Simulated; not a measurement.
Input (RI-MP2/cc-pVTZ): A basis named .json is the Basis Set Exchange file of that set.

Input:
```yaml
crystal:
  periodic: [false, false, false]
  atoms:
    - {symbol: C, position_ang: [0.04909858, 1.10763595, 0.28954788]}
    - {symbol: C, position_ang: [0.03506176, -1.10688107, 0.29443337]}
    - {symbol: C, position_ang: [0.83295606, -0.00625608, -0.44256257]}
    - {symbol: C, position_ang: [-0.69559174, 0.00362713, -0.35442763]}
    - {symbol: H, position_ang: [0.01183467, 1.17045808, 1.39196549]}
    - {symbol: H, position_ang: [0.06324781, 2.09009786, -0.18549049]}
    - {symbol: H, position_ang: [-0.00296470, -1.16436125, 1.39711638]}
    - {symbol: H, position_ang: [0.03674236, -2.09152973, -0.17626532]}
    - {symbol: H, position_ang: [-1.43800807, 0.00657945, -1.14927239]}
basis:
  gaussian:
    orbitals: cc-pVTZ
    fitting: {mean_field: def2-universal-jkfit, correlation: cc-pVTZ-RIFIT.json}
total_charge: -1
magnetization: {spin_polarized: false}
correlation: {method: mp2, electrons: outside_noble_gas}
```

End of the output:

```
WARN dft: RAYON_NUM_THREADS=4 ignored (pool sized by the plan → 4); use --threads N
Functional definition: HF
integrals: 0.14 GiB planned
390 factors; integrals over basis functions are off by at most 9.5e-1 eV
mean field: 0.37 GiB planned
mean field evaluation 1: about -4195.6115 eV, gradient 2.3e1 eV
mean field evaluation 2: about -4197.3071 eV, gradient 8.2e0 eV
mean field evaluation 4: about -4197.5546 eV, gradient 5.3e-1 eV
mean field evaluation 8: about -4197.5573 eV, gradient 1.2e-6 eV
mean field -4197.55732936 eV, -154.2573866473 hartree, gradient 1.2e-6 eV, S^2 0.000000; 0 other end points of the search recorded, 0 dependent functions left out
4 core orbitals not correlated
474 factors; their error is unknown
reference -4197.55732936 eV, -154.2573866473 hartree; 11, 11 occupied and 175, 175 virtual orbitals, 474 factors
second order -18.61278949 eV of doubles, -0.00000000 eV of singles
Total energy: -4216.17011885 eV, -154.9413940450 hartree
```
